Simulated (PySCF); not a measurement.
# USVWN5/SBKJC (core potential) run of NH2 (SMILES [NH2])

What is the energy change on altering one bond length of NH2 at USVWN5/SBKJC (core potential)? The job is set up through a Python script.

The calculation is run with PySCF 2.14.0.

11 further runs of the same task are left out: 1 that didn't finish, 10 set aside as unsound or not needed.

## (1) The molecule

NH2 has 3 atoms, charge 0, and is taken as a doublet. SMILES: `[NH2]`. The shape is that of a GFN2-xTB optimisation.

Bond lengths: N1–H2 1.014 Å, N1–H3 1.014 Å. Angles: H2–N1–H3 110.0°.

## (2) The energy at USVWN5/SBKJC (core potential)

Input file calc.py:

```python
# [NH2]
from pyscf import gto, dft

mol = gto.Mole()
mol.atom = '''
N        0.307180      -0.182210       0.151440
H        0.155580       0.820260       0.174790
H       -0.462760      -0.638040      -0.326220
'''
mol.charge = 0
mol.verbose = 3
mol.ecp = {'N': 'sbkjc'}
mol.max_memory = 1860
mol.basis = 'sbkjc'
mol.spin = 1
mol.build()

ks = dft.UKS(mol, xc='svwn')
ks.grids.level = 5
ks.conv_tol = 1e-10
ks.kernel()
if not ks.converged:
    ks = ks.newton().run(ks.mo_coeff, ks.mo_occ)

e_final = ks.e_tot
print('E(%s) = %.9f' % ('SVWN5', e_final))
```

Command:

```console
$ OMP_NUM_THREADS=1 python calc.py
```

The log of the run:

```text
converged SCF energy = -10.9106957532357  <S^2> = 0.75221338  2S+1 = 2.0022122
E(SVWN5) = -10.910695753
```

Run time: 1.1 s. Hardware: 1 thread of Arm Neoverse V2, shared host; peak memory 0.13 GiB.

## (3) The distorted shape, same level

Input file run.py:

```python
from pyscf import gto, dft

mol = gto.Mole()
mol.atom = [
    ('N', (0.489100, -1.385173, 0.123420)),
    ('H', (0.155580, 0.820260, 0.174790)),
    ('H', (-0.280840, -1.841003, -0.354240)),
]
mol.max_memory = 1860
mol.ecp = {'N': 'sbkjc'}
mol.basis = 'sbkjc'
mol.verbose = 3
mol.spin = 1
mol.build()

myscf = dft.UKS(mol, xc='svwn')
myscf.grids.level = 5
myscf.conv_tol = 1e-10
myscf.kernel()
if not myscf.converged:
    myscf = myscf.newton().run(myscf.mo_coeff, myscf.mo_occ)

energy = myscf.e_tot
print(f'total energy: {energy:.8f} hartree')
```

Command:

```console
$ OMP_NUM_THREADS=1 python run.py
```

The log of the run:

```text
converged SCF energy = -10.7701015676165  <S^2> = 1.3515917  2S+1 = 2.5310801
total energy: -10.77010157 hartree
```

Run time: 1.5 s. Hardware: 1 thread of Arm Neoverse V2, shared host; peak memory 0.13 GiB.

## (4) Results

At USVWN5/SBKJC (core potential):

| quantity | value |
| --- | --- |
| first shape: total energy | -10.91070 Eh |
| first shape: dipole moment | 2.45 D |
| first shape: HOMO energy (highest over α and β) | -5.99 eV |
| first shape: LUMO energy (lowest over α and β) | -4.64 eV |
| first shape: ⟨S²⟩ | 0.752 |
| distorted shape: total energy | -10.77010 Eh |
| distorted shape: dipole moment | 1.73 D |
| distorted shape: HOMO energy (highest over α and β) | -6.73 eV |
| distorted shape: LUMO energy (lowest over α and β) | -4.20 eV |
| distorted shape: ⟨S²⟩ | 1.352 |
| energy change with the N1–H2 bond stretched from 1.014 to 2.231 Å | 3.826 eV |

**Reading.** With the N1–H2 bond stretched from 1.014 to 2.231 Å the energy rises by 3.83 eV (88 kcal/mol). The first shape isn't relaxed at this level, so the change isn't measured from a minimum. Mulliken charges (first shape) run from -0.49 on N1 to +0.25 on H2; they depend strongly on the basis. ⟨S²⟩ (distorted shape) is 1.35 where a pure doublet has 0.75: the reference is spin-contaminated.
